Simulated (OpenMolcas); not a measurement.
# A workflow on CH6Al− ([AlMeH3]-)

We compute a series of 22 runs (HF/ANO-XS-MB, CASSCF(6,6)/ANO-XS-VDZ, CASPT2[IPEA 0](6,6)/ANO-XS-VDZ, MRCI(6,6)/ANO-XS-VDZ, RASPT2(6,8)/ANO-XS-VDZ, DMRG(6,6)/ANO-XS-VDZ, MC-PDFT[ftPBE](6,6)/ANO-XS-VDZ, MC-PDFT[ftBLYP](6,6)/ANO-XS-VDZ, and more) of CH6Al. 

The calculation is run with OpenMolcas 26.06.

1 further run of the same task is left out (set aside as unsound or not needed).

**1. Starting point**

CH6Al−: 8 atoms, total charge -1, spin state singlet. As SMILES, `[H][Al-]([H])([H])[CH3]`. The shape comes from GFN2-xTB, which is rough for such elements, and wasn't checked as a minimum.

Bond lengths: Al1–C2 2.049 Å, C2–H3 1.100 Å, C2–H4 1.101 Å, C2–H5 1.101 Å, Al1–H6 1.625 Å, Al1–H7 1.624 Å, Al1–H8 1.626 Å. Some angles: Al1–C2–H3 113.7°, Al1–C2–H4 113.4°, Al1–C2–H5 113.6°, C2–Al1–H6 109.4°, C2–Al1–H7 109.4°, C2–Al1–H8 109.5°, H3–C2–H4 105.1°, H3–C2–H5 105.1°, H4–C2–H5 105.0°, H6–Al1–H7 109.5°.

**2. A single-point energy at HF/ANO-XS-MB (DKH2) (run 1)**

The input, struct.xyz:

```xyz
8

Al    -0.002930     0.003230    -0.986600
C      0.001260    -0.004150     1.062630
H     -1.002810     0.060270     1.507470
H      0.563690     0.833970     1.501810
H      0.450090    -0.909220     1.499150
H      1.528860    -0.014950    -1.530090
H     -0.750450     1.341990    -1.520820
H     -0.787700    -1.311140    -1.533550
```

The input, step1.input:

```
>>> EXPORT MOLCAS_PRINT=2

&GATEWAY
 Coord
 struct.xyz
 Basis
 ANO-XS-MB
 Group
 NoSym

&SEWARD
 Relativistic
 R02E00

&SCF
 Charge
 -1
 PrOrbitals
 1 1
```

Started as:

```
$ export MOLCAS_MEM=1860
$ pymolcas step1.input > step1.log
```

The program printed (excerpt; [...] marks lines left out):

```text
--- Start Module: gateway ---
[...]
--- Stop Module: gateway /rc=_RC_ALL_IS_WELL_ ---
--- Start Module: seward ---
[...]
      Basis functions           20
--- Stop Module: seward /rc=_RC_ALL_IS_WELL_ ---
--- Start Module: scf ---
[...]
       Convergence after  11 Iterations
[...]
::    Total SCF energy                               -283.5813680044
[...]
      Total spin, S                                     0.0000000000
[...]
      Total electronic charge=   26.000000
      Total            charge=   -1.000000
[...]
      Dipole Moment (debye):
      Origin of the operator (angstrom)=   -0.0014    0.0009   -0.3097
                   X=  4.7134E-03               Y= -8.5986E-03               Z=  2.5316E+00           Total=  2.5316E+00
      Center of Charge (angstrom)
[...]
--- Stop Module: scf /rc=_RC_ALL_IS_WELL_ ---
[...]
```

Run time: 1.8 s. Hardware: 1 thread of Arm Neoverse V1, shared host; peak memory 0.37 GiB.

**3. The energy at CASSCF(6,6)/ANO-XS-VDZ (DKH2) (run 2)**

struct.xyz is that of step 2.

The input, step2.inp:

```
&GATEWAY
  COORD = struct.xyz
  BASIS = ANO-XS-MB
  GROUP = NoSym

&SEWARD
  RELATIVISTIC = R02E00

&RASSCF
  FILEORB = $CurrDir/step1.ScfOrb
  ALTER = 3
  1 8 11
  1 14 17
  1 16 19
  SPIN = 1
  NACTEL = 6 0 0
  INACTIVE = 10
  RAS2 = 6
  ORBLISTING = Nothing
>>> COPY $Project.RunFile RUNFIL1
>>> COPY $Project.RasOrb INPORB

&GATEWAY
  COORD = struct.xyz
  BASIS = ANO-XS-VDZ
  GROUP = NoSym

&SEWARD
  RELATIVISTIC = R02E00
>>> COPY $Project.RunFile RUNFIL2

&EXPBAS

&RASSCF
  FILEORB = $Project.ExpOrb
  SPIN = 1
  NACTEL = 6 0 0
  INACTIVE = 10
  RAS2 = 6
  ORBLISTING = Nothing
```

Started as:

```
$ export MOLCAS_MEM=1860
$ pymolcas step2.inp > step2.log
```

The program printed (excerpt; [...] marks lines left out):

```text
--- Start Module: gateway ---
[...]
--- Stop Module: gateway /rc=_RC_ALL_IS_WELL_ ---
[...]
      Basis functions           20
[...]
      Number of active orbitals                  6
[...]
      Spin quantum number                      0.0
[...]
      Active orbitals                            6
[...]
      Number of CSFs                           175
[...]
      Number of root(s) required                 1
[...]
      Convergence after 10 iterations
[...]
      printout of CI-coefficients larger than  0.05 for root  1
      energy=    -283.619572
      conf/sym  111111     Coeff  Weight
             1  222000  -0.98112 0.96260
            13  220020   0.06302 0.00397
            18  2udud0   0.05854 0.00343
            24  u2dud0   0.06702 0.00449
            34  202002   0.06318 0.00399
            38  ud2u0d   0.06700 0.00449
      Natural orbitals and occupation numbers for root  1
      sym 1:   1.983221   1.970513   1.970462   0.030425   0.022710   0.022669
      ************************************************************************************************************************
      *                                                    Final results                                                     *
[...]
::    RASSCF root number  1 Total energy:   -283.61957224
[...]
      Basis functions           34
[...]
--- Start Module: expbas ---
[...]
--- Stop Module: expbas /rc=_RC_ALL_IS_WELL_ ---
--- Start Module: rasscf ---
[...]
      Convergence after 11 iterations
[...]
      Natural orbitals and occupation numbers for root  1
      sym 1:   1.984932   1.977453   1.977417   0.025933   0.017146   0.017120
      ************************************************************************************************************************
      *                                                    Final results                                                     *
[...]
::    RASSCF root number  1 Total energy:   -283.71161547
[...]
      Total electronic charge=   26.000000
      Total            charge=   -1.000000
[...]
      Dipole Moment (debye):
      Origin of the operator (angstrom)=   -0.0014    0.0009   -0.3097
                   X=  1.6023E-03               Y= -7.8593E-03               Z=  2.7826E+00           Total=  2.7827E+00
      Center of Charge (angstrom)
[...]
--- Stop Module: rasscf /rc=_RC_ALL_IS_WELL_ ---
[...]
```

It took 4.2 s on 1 thread of Arm Neoverse V1, shared host; peak memory 0.37 GiB.

Runs 3 to 15 aren't shown in full; the table further down has their settings and results.

**4. The energy at MC-PDFT[ftBLYP](6,6)/ANO-XS-VDZ (DKH2) (run 16)**

struct.xyz is that of step 3.

The input, step16.inp:

```
>>> EXPORT MOLCAS_PRINT=2
&GATEWAY
COORD=struct.xyz
BASIS=ANO-XS-VDZ
GROUP=NoSym
&SEWARD
RELATIVISTIC=R02E00
&RASSCF
FILEORB=$CurrDir/step2.RasOrb
SPIN=1
NACTEL=6 0 0
INACTIVE=10
RAS2=6
ORBLISTING=Nothing
&MCPDFT
KSDFT=FT:BLYP
```

Started as:

```
$ export MOLCAS_MEM=1860
$ pymolcas step16.inp > step16.log
```

The program printed (excerpt; [...] marks lines left out):

```text
--- Start Module: gateway ---
[...]
--- Stop Module: gateway /rc=_RC_ALL_IS_WELL_ ---
[...]
      Basis functions           34
[...]
--- Start Module: rasscf ---
[...]
      Number of active orbitals                  6
[...]
      Spin quantum number                      0.0
[...]
      Active orbitals                            6
[...]
      Number of CSFs                           175
[...]
      Number of root(s) required                 1
[...]
      Convergence after  4 iterations
[...]
      printout of CI-coefficients larger than  0.05 for root  1
      energy=    -283.711615
      conf/sym  111111     Coeff  Weight
             1  222000  -0.98499 0.97020
            13  220020   0.05095 0.00260
            18  2udud0   0.05247 0.00275
            24  u2dud0   0.06364 0.00405
            34  202002   0.05098 0.00260
            38  ud2u0d   0.06374 0.00406
      Natural orbitals and occupation numbers for root  1
      sym 1:   1.984932   1.977453   1.977417   0.025933   0.017146   0.017120
      ************************************************************************************************************************
      *                                                    Final results                                                     *
[...]
::    RASSCF root number  1 Total energy:   -283.71161547
[...]
      Total electronic charge=   26.000000
      Total            charge=   -1.000000
[...]
      Dipole Moment (debye):
      Origin of the operator (angstrom)=   -0.0014    0.0009   -0.3097
                   X=  1.6026E-03               Y= -7.8599E-03               Z=  2.7827E+00           Total=  2.7827E+00
      Center of Charge (angstrom)
[...]
--- Stop Module: rasscf /rc=_RC_ALL_IS_WELL_ ---
--- Start Module: mcpdft ---
[...]
 ###    WARNING: Deprecation warning: KSDF should be replaced                ###
 ###    with FUNC keyword                                                    ###
 ###############################################################################
[...]
::    MCPDFT root number  1 Total energy:   -284.61279049
--- Stop Module: mcpdft /rc=_RC_ALL_IS_WELL_ ---
[...]
```

It took 2.7 s on 1 thread of Arm Neoverse V1, shared host; peak memory 0.37 GiB.

Runs 17 to 21 aren't shown in full; the table further down has their settings and results.

[end of part 1 of 2]
